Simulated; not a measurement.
Consider vertical spin-state energies of C2H3FO2, SMILES OC(O)=CF (unnamed code through its Python package).

`c2h3fo2.py`
```python
"""Vertical spin-state energies of C2H3FO2."""

import warnings

import dft
from rdkit import Chem
from rdkit.Chem import AllChem

warnings.simplefilter("ignore", dft.DeckWarning)

# a force-field geometry from the SMILES
rd = Chem.AddHs(Chem.MolFromSmiles("OC(O)=CF"))
AllChem.EmbedMolecule(rd, randomSeed=408)
AllChem.UFFOptimizeMolecule(rd)
c2h3fo2 = dft.Crystal.molecule()
for atom, xyz in zip(rd.GetAtoms(), rd.GetConformer().GetPositions()):
    c2h3fo2 = c2h3fo2.atom(atom.GetSymbol(), xyz.round(5).tolist())

model = c2h3fo2.calculation().basis(gaussian="def2-SVP").functional("R2SCAN0")
found = {}
for unpaired in [0, 2]:
    data = model.spin("collinear", total=unpaired).run(threads=1).report
    s = unpaired / 2
    found[unpaired] = data["free_energy_ev"]
    print(f"2S+1 = {unpaired + 1}: E = {found[unpaired]:.5f} eV, <S^2> = {abs(data['mean_field']['state']['spin_squared']):.3f} (pure state {s * (s + 1):.2f})")
lowest = min(found, key=found.get)
for unpaired, e in found.items():
    print(f"multiplicity {unpaired + 1}: {23.060548 * (e - found[lowest]):.1f} kcal/mol above the lowest")
```

Which spin state is lowest at this geometry, and how far above lie the others?

In order: multiplicity 1 (+0.00 eV) and multiplicity 3 (+4.15 eV), all at the one geometry.

The run itself:

```console
$ python c2h3fo2.py
2S+1 = 1: E = -8919.21621 eV, <S^2> = 0.000 (pure state 0.00)
2S+1 = 3: E = -8915.06322 eV, <S^2> = 2.012 (pure state 2.00)
multiplicity 1: 0.0 kcal/mol above the lowest
multiplicity 3: 95.8 kcal/mol above the lowest
```

Notes:
- Total energies depend on the basis set; only differences at equal settings carry meaning.
- The geometry is a force-field or estimated start, not a minimum of this method, and the basis set is short of its limit. All parts are taken at fixed geometry, without zero-point energy.
- Timing: 15 s on 1 thread of Arm Neoverse V1, with other jobs on the host, peak memory 0.36 GiB.
